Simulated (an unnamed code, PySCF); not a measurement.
Molecule: C3H9BO, net charge 0, singlet state. SMILES: COB(C)C
Geometry: optimised at B3LYP-D3(BJ)/def2-TZVP (unnamed code).

HF/6-31G* beside other levels, property by property. Conventions: non-relativistic; dispersion terms only where a functional's name holds one; UHF or UKS for open shells; six Cartesian d functions in 6-31G* and its kin unless marked 5d; valence correlation only; atomisation electronic, to ground-state atoms; spin-orbit terms left out. Basis-set limits of correlation are two-point, X^-3; Hartree-Fock from the larger set. First-principles rows: single points at B3LYP-D3(BJ) geometries (unnamed code), with unscaled harmonic terms from B3LYP/6-31G* (unnamed code) at its own minima, enthalpies of formation by atomisation with measured atoms.

Coupled cluster (unnamed code) is a level with limits of its own, used here on species with T1 under 0.025 (0.045 for open shells) and stable references: CCSD(T)/CBS(cc-pVTZ,cc-pVQZ).

```
property                                                                              HF/6-31G* (unnamed code)  HF/3-21G (unnamed code)  BP86/def2-SVP (PySCF)  PBE0/def2-TZVPD (unnamed code)         to compare with
------------------------------------------------------------------------------------  ------------------  -----------------  ---------------------  ------------------------  ----------------------
C-H bond dissociation enthalpy at 298 K, to [CH2]B(C)OC + H atom (kcal/mol)                         70.9               70.9                   95.7                      93.4    97.5 coupled cluster
enthalpy of formation at 298 K (kcal/mol)                                                          228.0              260.0                 -129.0                     -89.9   -87.2 coupled cluster
B-C bond dissociation enthalpy at 298 K, to C[B]OC + [CH3] (CH3) (kcal/mol)                         76.8               80.2                   98.9                      97.9   102.4 coupled cluster
proton affinity at O (heteroatom site), enthalpy at 298 K, to C[OH+]B(C)C (kcal/mol)               192.5              203.6                  190.7                     191.1   190.5 coupled cluster
atomisation energy (kcal/mol)                                                                     1011.9              979.9                 1368.9                    1329.8  1327.1 coupled cluster
C-O bond dissociation enthalpy at 298 K, to CB(C)[O] + [CH3] (CH3) (kcal/mol)                       46.6               46.4                   72.8                      73.9    80.2 coupled cluster
```

As the rows show:
- C-H bond dissociation enthalpy at 298 K, to [CH2]B(C)OC + H atom: HF/6-31G* lies 26.6 kcal/mol below coupled cluster.
- enthalpy of formation at 298 K: HF/6-31G* lies 315.2 kcal/mol above coupled cluster.
- B-C bond dissociation enthalpy at 298 K, to C[B]OC + [CH3] (CH3): HF/6-31G* lies 25.6 kcal/mol below coupled cluster.
- proton affinity at O (heteroatom site), enthalpy at 298 K, to C[OH+]B(C)C: HF/6-31G* lies 2.0 kcal/mol above coupled cluster.
- atomisation energy: HF/6-31G* lies 315.2 kcal/mol below coupled cluster.
- C-O bond dissociation enthalpy at 298 K, to CB(C)[O] + [CH3] (CH3): HF/6-31G* lies 33.6 kcal/mol below coupled cluster.

The properties are those with a value to compare with, at most eight drawn at random. No case is left out for the size of its miss. Left out are saddle points of the reference geometry, anions that the best level run finds unbound, excited spin states, species near biochemistry, 298 K rows of species without real B3LYP wavenumbers, cases with under five habitual levels, runs that failed or that the program found above a lower state of the same kind, table entries that another table contradicts, and a share of species set aside by lot.
